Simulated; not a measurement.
Results of LDA (plane waves, PAW) for bcc W.

Settings: plane-wave cutoff 520 eV, 28×28×28 k mesh, Fermi–Dirac smearing of the program's default width, no spin polarisation, scalar-relativistic PAW data made under PBE.

Computed at the level's own relaxed cell.

Hill averages of the elastic tensor: K = 336.2 GPa, G = 158.9 GPa. Volume 15.406 Å³/atom, mean atomic mass 183.840 u.

### Question
Work out the density, the sound velocities of a polycrystal and the elastic Debye temperature, and Pugh's ratio at this level.

### Answer
ρ = 1.66054 × 183.840/15.406 = 19.815 g/cm³. v_l = √[(K + 4G/3)/ρ] = 5.259 km/s and v_t = √(G/ρ) = 2.832 km/s. The mean follows from 3/v_m³ = 1/v_l³ + 2/v_t³: v_m = 3.162 km/s. Θ_D = (ħ/k_B) v_m (6π²/V)^(1/3) = 76.38 K Å s/km × 3.162 × 1.5665 Å⁻¹ = 378 K, counting all atoms of the cell. K/G = 2.12, to be set beside Pugh's rough bound of 1.75 between brittle and ductile metals.

Note: shear constants of such metals converge slowly with the k mesh.

The program is a code for electronic structure.
